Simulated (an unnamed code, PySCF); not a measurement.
Gas-phase reaction (SMILES): [SiH4] (SiH4) -> [SiH3] (SiH3) + H atom; the H-Si bond at the site shown breaks (other sites are not compared here).

Each molecule is optimised on its own at B3LYP-D3(BJ)/def2-TZVP (unnamed code). Correlated levels leave the core frozen unless marked. UHF or UKS for open shells. Spin-orbit coupling is left out. Non-relativistic. Basis-set limits of correlation are two-point, X^-3; Hartree-Fock from the larger set. Thermal terms are rigid-rotor harmonic-oscillator values from B3LYP-D3(BJ) frequencies (PySCF) at 298.15 K and 1 atm. 1 Eh = 627.5095 kcal/mol. Atoms have translation alone. Electronic entropy comes from spin alone.

```tsv
species	E, CCSD(T)/CBS(def2-TZVPPD,def2-QZVPPD) (unnamed code) (Eh)	E, B3LYP-D3(BJ)/def2-TZVPD (unnamed code + dftd3) (Eh)	H - E (Eh)	G - E (Eh)
[SiH4] (SiH4)	-291.45830	-291.91976	0.03520	0.01198
[SiH3] (SiH3)	-290.80421	-291.26527	0.02515	0.00052
H atom	-0.49998	-0.50215	0.00236	-0.01065
```

Task: Work out ΔE and ΔH, ΔG, ΔS and the equilibrium constant at 298.15 K at the first level, then ΔH at the second.

Result: 
1. ΔE = [(-290.80421) + (-0.49998)] - [(-291.45830)] = 0.15411 Eh = 96.7 kcal/mol at CCSD(T)/CBS(def2-TZVPPD,def2-QZVPPD).
2. The terms H - E add up to -0.00769 Eh, so ΔH = (0.15411 + (-0.00769))×627.5095 = 91.9 kcal/mol.
3. The terms G - E add up to -0.02211 Eh, so ΔG = 82.8 kcal/mol, and ΔS = (-0.00769 - (-0.02211))×627509.5/298.15 = 30.3 cal/(mol K).
4. log10 K = -ΔG/(RT ln 10) = -60.7, with RT ln 10 = 1.3642 kcal/mol.
5. With ΔH and ΔS taken as constant, ΔG changes sign near ΔH/ΔS = 3030 K, a rough figure that leaves out heat capacities.
6. At B3LYP-D3(BJ)/def2-TZVPD the same steps give ΔE = 95.6 and ΔH = 90.8 kcal/mol, a shift of -1.1 from the first level.
7. Tabulated enthalpies of formation ([SiH4] (SiH4) 8.2 kcal/mol, G2/97 table; [SiH3] (SiH3) 47.9 kcal/mol, G2/97 table; H atom 52.1 kcal/mol, ATcT 1.112) give ΔH = 91.8, so the errors are +0.1 and -1.0 kcal/mol; the tables hold anharmonic motion, scalar relativity, spin-orbit effects, which both levels lack, and core correlation, which the frozen-core level lacks. G2/97 and CRC values are older and not checked against later work.
